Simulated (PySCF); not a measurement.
# C₄H₇F: runs on many settings

Aim: see how C₄H₇F (`C=C(C)CF`) answers to the choice of functional, basis, grid and SCF options.

Computed with PySCF 2.14.0, with density-fitted response routines of our own, on a single molecule in the gas phase. Atoms count from 0, in the outputs and in this text.

## (1) Starting geometry

12 atoms, charge 0, multiplicity 1; geometry from: GFN2-xTB.

Bonds of the start (Å): C0–C1 1.32, C1–C2 1.50, C1–C3 1.50, C3–F4 1.37, C0–H5 1.08, C0–H6 1.08, C2–H7 1.09, C2–H8 1.09, C2–H9 1.09, C3–H10 1.10, C3–H11 1.10.

## (2) NMR shieldings: PBE0/pcSseg-1

Job settings and geometry (Å):

```
{"job": {"kind": "nmr", "xc": "PBE0", "basis": "pcSseg-1", "pop": true, "scf": {"level_shift": 0.2}}, "charge": 0, "multiplicity": 1}
C      0.215935     1.381940    -0.645315
C      0.058147     0.189564    -0.097463
C      1.158547    -0.818391     0.037537
C     -1.261749    -0.279517     0.450585
F     -2.252389     0.659454     0.321454
H     -0.600193     2.078478    -0.724097
H      1.166651     1.703491    -1.033468
H      1.318872    -1.068099     1.085989
H      0.899206    -1.737118    -0.487937
H      2.084414    -0.428131    -0.374740
H     -1.606319    -1.176488    -0.079912
H     -1.179923    -0.505869     1.521340
```

Method: GIAO PBE0/pcSseg-1 NMR shielding, non-relativistic, gas phase.

On the command line:

```sh
> OMP_NUM_THREADS=1 python probes_run.py task.json out
```

One launch serves the whole session: the jobs run in the order shown.

The log of the run:

```text
final grid: 94040 points
cycle   1  E = -256.0793773290  dE =  4.636e-01  |g| = 5.393e-01  |ddm| = 2.883e+00
cycle   2  E = -256.0894720973  dE = -1.009e-02  |g| = 5.682e-01  |ddm| = 7.260e-01
cycle   3  E = -256.1358601511  dE = -4.639e-02  |g| = 8.585e-02  |ddm| = 2.459e-01
cycle   4  E = -256.1374624502  dE = -1.602e-03  |g| = 1.886e-02  |ddm| = 8.702e-02
cycle   5  E = -256.1375341986  dE = -7.175e-05  |g| = 4.355e-03  |ddm| = 2.454e-02
cycle   6  E = -256.1375372639  dE = -3.065e-06  |g| = 2.068e-03  |ddm| = 5.352e-03
cycle   7  E = -256.1375381823  dE = -9.184e-07  |g| = 4.002e-04  |ddm| = 1.693e-03
cycle   8  E = -256.1375382199  dE = -3.760e-08  |g| = 1.032e-04  |ddm| = 5.133e-04
cycle   9  E = -256.1375382231  dE = -3.289e-09  |g| = 2.341e-05  |ddm| = 1.600e-04
cycle  10  E = -256.1375382234  dE = -2.147e-10  |g| = 5.204e-06  |ddm| = 5.483e-05
level shift removed, Fock matrix diagonalised once more
converged SCF energy = -256.1375382234

GIAO shielding tensors (ppm)
atom      isotropic    diamagn.    paramagn.     s11        s22        s33       span
  0 C       72.085     251.991    -179.906    -33.492     84.366    165.381    198.873
  1 C       38.114     263.007    -224.893    -81.304     44.776    150.871    232.175
  2 C      166.286     247.259     -80.973    154.494    155.416    188.948     34.454
  3 C       98.380     241.228    -142.848     67.035     78.973    149.131     82.096
  4 F      426.103     471.631     -45.528    402.339    415.148    460.822     58.484
  5 H       26.183      30.961      -4.778     23.978     24.355     30.217      6.239
  6 H       26.340      31.164      -4.824     23.492     25.434     30.094      6.602
  7 H       30.112      29.553       0.559     26.353     28.190     35.794      9.441
  8 H       30.114      29.549       0.565     26.353     28.197     35.792      9.440
  9 H       29.727      30.232      -0.505     25.874     28.521     34.786      8.912
 10 H       26.634      28.635      -2.002     22.370     27.370     30.162      7.792
 11 H       26.637      28.647      -2.010     22.361     27.375     30.175      7.814
```

Run time: 8.8 s. Hardware: 1 thread of Arm Neoverse V1, shared host.

The references, computed at this level on geometries of the same kind, shield at (ppm): 1H TMS 31.72, 13C TMS 186.9, 19F CFCl3 170.9. Their shielding less the atom's gives the shift. The references are single molecules in the gas phase, so shifts against H2O, NH3, PH3, H3PO4 or CFCl3 are not on the usual liquid scales and can be off by tens of ppm. Atoms listed in one row are averaged.

| atoms | environment | σ (ppm) | δ (ppm) | δ scaled to CDCl3 |
| --- | --- | --- | --- | --- |
| C1 | fully substituted alkene carbon | 38.1 | 148.8 | 143.3 |
| C0 | terminal =CH2 carbon | 72.1 | 114.8 | 110.2 |
| C3 | allylic sp3 CH2 bonded to F | 98.4 | 88.5 | 84.5 |
| C2 | allylic methyl carbon | 166.3 | 20.6 | 18.2 |
| H5 | hydrogen on a terminal =CH2 carbon | 26.18 | 5.53 | 5.32 |
| H6 | hydrogen on a terminal =CH2 carbon | 26.34 | 5.38 | 5.17 |
| H10, H11 | hydrogen on an allylic sp3 CH2 bonded to F | 26.64 | 5.08 | 4.90 |
| H7, H8, H9 | hydrogen on an allylic methyl carbon | 29.98 | 1.73 | 1.74 |
| F4 | fluorine on an sp3 carbon | 426.1 | -255.2 | – |

The scaled column applies a straight-line fit of computed shieldings to shifts measured in CDCl3; 19F shifts take a fit of their own (root-mean-square error 0.16 ppm for H, 1.9 ppm for C).

The run also stored atomic charges by several schemes (e):

| atoms | Mulliken | IAO | Hirshfeld | ESP fit |
| --- | --- | --- | --- | --- |
| C0 | -0.05 | -0.34 | -0.12 | -0.63 |
| C1 | -0.54 | 0.01 | 0.00 | 0.35 |
| C2 | -0.17 | -0.43 | -0.11 | -0.63 |
| C3 | 0.28 | 0.04 | 0.03 | -0.03 |
| F4 | -0.33 | -0.32 | -0.11 | -0.22 |

Mayer bond orders: C0–C1 1.98, C1–C2 1.04, C1–C3 0.99, C3–F4 0.90.

## (3) Shielding tensors: CAM-B3LYP/pcSseg-1

The job, as its differences from that of step 2:

```diff
@@ -1,2 +1,2 @@
-{"job": {"kind": "nmr", "xc": "PBE0", "basis": "pcSseg-1", "pop": true, "scf": {"level_shift": 0.2}}, "charge": 0, "multiplicity": 1}
+{"job": {"kind": "nmr", "xc": "CAM-B3LYP", "basis": "pcSseg-1", "pop": false, "scf": {"level_shift": 0.2, "aux": "def2-universal-jkfit"}}, "charge": 0, "multiplicity": 1}
 C      0.215935     1.381940    -0.645315
```

Method: GIAO CAM-B3LYP/pcSseg-1 NMR shielding, non-relativistic, gas phase.

The log of the run:

```text
final grid: 94040 points
cycle   1  E = -256.2441555354  dE =  5.853e-01  |g| = 5.891e-01  |ddm| = 2.877e+00
cycle   2  E = -256.2716876631  dE = -2.753e-02  |g| = 5.505e-01  |ddm| = 6.930e-01
cycle   3  E = -256.3133414466  dE = -4.165e-02  |g| = 7.495e-02  |ddm| = 2.234e-01
cycle   4  E = -256.3145507568  dE = -1.209e-03  |g| = 1.876e-02  |ddm| = 7.438e-02
cycle   5  E = -256.3146364352  dE = -8.568e-05  |g| = 4.741e-03  |ddm| = 2.376e-02
cycle   6  E = -256.3146429819  dE = -6.547e-06  |g| = 1.596e-03  |ddm| = 7.408e-03
cycle   7  E = -256.3146439452  dE = -9.633e-07  |g| = 4.869e-04  |ddm| = 2.491e-03
cycle   8  E = -256.3146440793  dE = -1.340e-07  |g| = 1.601e-04  |ddm| = 1.255e-03
cycle   9  E = -256.3146440967  dE = -1.747e-08  |g| = 4.875e-05  |ddm| = 4.650e-04
cycle  10  E = -256.3146440989  dE = -2.198e-09  |g| = 1.677e-05  |ddm| = 1.697e-04
cycle  11  E = -256.3146440992  dE = -2.891e-10  |g| = 6.587e-06  |ddm| = 5.643e-05
level shift removed, Fock matrix diagonalised once more
converged SCF energy = -256.3146440992

GIAO shielding tensors (ppm)
atom      isotropic    diamagn.    paramagn.     s11        s22        s33       span
  0 C       68.408     251.633    -183.225    -41.497     82.991    163.729    205.226
  1 C       32.747     262.411    -229.664    -92.336     41.776    148.801    241.137
  2 C      164.798     246.242     -81.444    152.012    154.530    187.851     35.839
  3 C       95.304     240.710    -145.406     63.107     74.595    148.209     85.101
  4 F      430.098     472.398     -42.300    406.532    418.007    465.755     59.223
  5 H       26.290      31.061      -4.771     24.083     24.431     30.357      6.274
  6 H       26.445      31.280      -4.835     23.616     25.489     30.231      6.615
  7 H       30.199      29.598       0.601     26.485     28.327     35.783      9.298
  8 H       30.200      29.593       0.607     26.485     28.334     35.782      9.297
  9 H       29.800      30.234      -0.434     25.926     28.684     34.789      8.863
 10 H       26.690      28.756      -2.066     22.445     27.386     30.238      7.793
 11 H       26.693      28.768      -2.075     22.436     27.391     30.252      7.816
```

It took 9.3 s on 1 thread of Arm Neoverse V1, shared host.

Key values: δ C1 152.3, C0 116.7, C3 89.8, C2 20.3, H5 5.49, H6 5.33 ppm.

## (4) Nuclear shieldings: mPW1PW91/6-31G*

The job, as its differences from that of step 3:

```diff
@@ -1,2 +1,2 @@
-{"job": {"kind": "nmr", "xc": "CAM-B3LYP", "basis": "pcSseg-1", "pop": false, "scf": {"level_shift": 0.2, "aux": "def2-universal-jkfit"}}, "charge": 0, "multiplicity": 1}
+{"job": {"kind": "nmr", "xc": "mPW1PW91", "basis": "6-31G*", "pop": false}, "charge": 0, "multiplicity": 1}
 C      0.215935     1.381940    -0.645315
```

Level: GIAO mPW1PW91/6-31G* NMR shielding, non-relativistic, gas phase.

The log of the run:

```text
coarse grid: 9776 points
cycle   1  E = -256.3509283603  dE =  4.583e-01  |g| = 5.553e-01  |ddm| = 2.961e+00
cycle   2  E = -256.3188171221  dE =  3.211e-02  |g| = 7.175e-01  |ddm| = 1.065e+00
cycle   3  E = -256.4122627075  dE = -9.345e-02  |g| = 8.881e-02  |ddm| = 6.189e-01
cycle   4  E = -256.4139817928  dE = -1.719e-03  |g| = 3.005e-02  |ddm| = 1.097e-01
cycle   5  E = -256.4141868403  dE = -2.050e-04  |g| = 1.084e-02  |ddm| = 3.206e-02
cycle   6  E = -256.4142145696  dE = -2.773e-05  |g| = 1.867e-03  |ddm| = 9.726e-03
cycle   7  E = -256.4142153847  dE = -8.151e-07  |g| = 3.601e-04  |ddm| = 2.057e-03
final grid: 94040 points
cycle   8  E = -256.3837598309  dE = -2.250e-05  |g| = 6.546e-03  |ddm| = 1.815e-02
cycle   9  E = -256.3837568092  dE =  3.022e-06  |g| = 7.881e-03  |ddm| = 1.347e-02
cycle  10  E = -256.3837704841  dE = -1.367e-05  |g| = 1.084e-03  |ddm| = 7.175e-03
cycle  11  E = -256.3837707195  dE = -2.353e-07  |g| = 1.854e-04  |ddm| = 1.002e-03
cycle  12  E = -256.3837707260  dE = -6.502e-09  |g| = 1.012e-04  |ddm| = 2.276e-04
cycle  13  E = -256.3837707283  dE = -2.350e-09  |g| = 1.010e-05  |ddm| = 8.955e-05
cycle  14  E = -256.3837707283  dE = -2.143e-11  |g| = 4.300e-06  |ddm| = 1.315e-05
converged SCF energy = -256.3837707283

GIAO shielding tensors (ppm)
atom      isotropic    diamagn.    paramagn.     s11        s22        s33       span
  0 C       89.356     258.582    -169.226     -3.798     98.325    173.541    177.339
  1 C       61.740     248.296    -186.556    -41.571     65.574    161.217    202.788
  2 C      176.551     251.290     -74.738    165.491    168.076    196.086     30.595
  3 C      113.580     243.983    -130.403     83.313     95.616    161.811     78.498
  4 F      432.880     469.039     -36.159    401.185    433.215    464.240     63.055
  5 H       27.155      31.245      -4.090     25.190     25.245     31.031      5.842
  6 H       27.345      31.527      -4.183     24.748     26.356     30.929      6.181
  7 H       30.965      30.223       0.741     27.344     29.387     36.163      8.819
  8 H       30.966      30.220       0.746     27.342     29.394     36.162      8.820
  9 H       30.590      30.597      -0.006     26.731     29.762     35.279      8.548
 10 H       27.384      28.762      -1.377     22.975     28.318     30.860      7.885
 11 H       27.388      28.773      -1.384     22.968     28.321     30.876      7.909
```

It took 4.6 s on 1 thread of Arm Neoverse V1, shared host.

This run: δ C1 134.2, C0 106.6, C3 82.4, C2 19.4, H5 5.29, H6 5.10 ppm.

## (5) Excited states and response: wB97X/Sadlej pVTZ

The job, as its differences from that of step 4:

```diff
@@ -1,2 +1,2 @@
-{"job": {"kind": "nmr", "xc": "mPW1PW91", "basis": "6-31G*", "pop": false}, "charge": 0, "multiplicity": 1}
+{"job": {"kind": "uv", "xc": "wB97X", "basis": "Sadlej pVTZ", "nstates": 3, "ntriplets": 0, "tda": false}, "charge": 0, "multiplicity": 1}
 C      0.215935     1.381940    -0.645315
```

With the program's defaults for keys left out, this is: TDDFT wB97X/Sadlej pVTZ, vertical, gas phase, core orbitals frozen in the response.

The log of the run:

```text
coarse grid: 9776 points
cycle   1  E = -256.3847385906  dE =  6.780e-01  |g| = 5.107e-01  |ddm| = 2.361e+01
cycle   2  E = -256.3918104804  dE = -7.072e-03  |g| = 5.438e-01  |ddm| = 2.501e+00
cycle   3  E = -256.4406974993  dE = -4.889e-02  |g| = 4.302e-02  |ddm| = 1.246e+00
cycle   4  E = -256.4411176282  dE = -4.201e-04  |g| = 1.837e-02  |ddm| = 3.668e-01
cycle   5  E = -256.4412061361  dE = -8.851e-05  |g| = 3.595e-03  |ddm| = 1.695e-01
cycle   6  E = -256.4412106163  dE = -4.480e-06  |g| = 8.138e-04  |ddm| = 3.427e-02
final grid: 94040 points
cycle   7  E = -256.4512148076  dE = -6.629e-05  |g| = 5.362e-03  |ddm| = 4.997e-01
cycle   8  E = -256.4512154195  dE = -6.119e-07  |g| = 5.491e-03  |ddm| = 6.635e-02
cycle   9  E = -256.4512201131  dE = -4.694e-06  |g| = 3.585e-04  |ddm| = 1.248e-02
cycle  10  E = -256.4512201464  dE = -3.326e-08  |g| = 2.085e-04  |ddm| = 4.647e-03
cycle  11  E = -256.4512201565  dE = -1.015e-08  |g| = 2.803e-05  |ddm| = 1.364e-03
cycle  12  E = -256.4512201569  dE = -3.412e-10  |g| = 1.782e-05  |ddm| = 3.839e-04
converged SCF energy = -256.4512201569

Static polarisability (au): isotropic 52.060, principal 41.433 52.189 62.559

Singlet excitations
state   eV       nm        f      main configurations
  1   7.0046    177.0   0.01310   H->L 0.62, H->L+8 0.11, H->L+3 0.09
  2   7.1912    172.4   0.36173   H->L+2 0.50, H->L+7 0.45
  3   7.8280    158.4   0.03659   H->L+1 0.57, H->L+3 0.14, H->L 0.12
```

It took 16 s on 1 thread of Arm Neoverse V1, shared host; peak memory 0.76 GiB.

The orbitals next to the gap, with their largest atomic shares:

| orbital | eV | atoms |
| --- | --- | --- |
| HOMO−3 | -12.88 | C0 25 %, C2 20 %, C1 13 % |
| HOMO−2 | -12.43 | F4 51 %, C3 20 %, H11 8 % |
| HOMO−1 | -11.92 | F4 25 %, C1 20 %, C3 19 % |
| HOMO | -9.73 | C0 38 %, C1 33 %, C2 6 % |
| LUMO | 1.14 | H8 21 %, H7 20 %, H9 17 % |
| LUMO+1 | 1.42 | H6 33 %, H5 12 %, H11 11 % |
| LUMO+2 | 1.50 | C2 16 %, C3 15 %, H8 13 % |

With each of the 3 states as a Gaussian band of 0.4 eV half-width at 1/e, the curve within the window shown has maxima at 173 nm (ε 15,000) L/(mol cm). Beyond the last state computed it falls off for lack of states. The curve at chosen wavelengths:

```csv
nm,ε (L/mol/cm)
153,905
155,1364
156,1632
158,2292
160,3252
161,3905
163,5647
164,6737
166,9239
168,11816
169,12964
171,14641
173,15188
174,14997
176,13775
178,11730
179,10538
181,8083
183,5816
184,4824
186,3181
187,2532
189,1544
191,898
192,674
194,368
```

Further results of this job:

| property | computed |
| --- | --- |
| dipole moment (D) | 2.04 |
| polarisability (Å³) | 7.71 |
| HOMO–LUMO gap (eV) | 10.87 |
| −ε(HOMO) (eV) | 9.73 |

(Continued in part 2 of 2.)
